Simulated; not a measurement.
The first iterations of a band of CH5B + FH (9 atoms, charge 0, multiplicity 1).

All numbers below come from RKS PBE-D4/def2-mTZVP.

| Quantity | Value |
| --- | --- |
| movable images | 5 |
| climbing image | yes |
| spring | 5.0 eV/Å² |
| optimiser | quadratic models (default) |
| start path | through a guess of the saddle point |
| force threshold | 0.05 eV/Å |
| iteration limit | 60 |
| end points | relaxed |

First end point:

```xyz
9
Properties=species:S:1:pos:R:3
B 0.021 0.087 0.282
C 0.040 0.238 1.845
H -0.894 -0.031 2.366
H 0.897 -0.231 2.355
H 0.159 1.326 2.029
H 1.055 0.047 -0.329
H -0.999 0.272 -0.327
F -0.244 -2.143 0.304
H -0.391 -2.182 1.235
```

Last end point:

```xyz
9
Properties=species:S:1:pos:R:3
B -0.045 -0.436 -0.785
C -0.032 -0.133 2.582
H -0.911 0.130 3.182
H 0.860 -0.146 3.220
H 0.103 0.619 1.793
H 1.072 0.011 -0.792
H -1.048 0.227 -0.792
F -0.180 -1.762 -0.789
H -0.177 -1.127 2.141
```

| iteration | highest image above the first end (eV) | largest band force component (eV/Å) |
| --- | --- | --- |
| 1 | 2.707 | 7.594 |
| 2 | 1.702 | 3.343 |
| 3 | 1.177 | 2.353 |
| 4 | 0.676 | 3.597 |
| 5 | 0.647 | 2.564 |

Does the band converge within its limit, and where does its top end?

The run converged. It ended after 16 iterations with the highest image 0.476 eV above the first end. A vibrational analysis at the climbing image gives one clearly imaginary mode, 1000i cm⁻¹: a first-order saddle point. The orbitals stay closed-shell, which can raise the energy where a bond breaks towards radicals; this wasn't checked here.

Run time: 2.7 min on 1 thread of Arm Neoverse V1, on a shared host, peak memory 0.14 GiB.
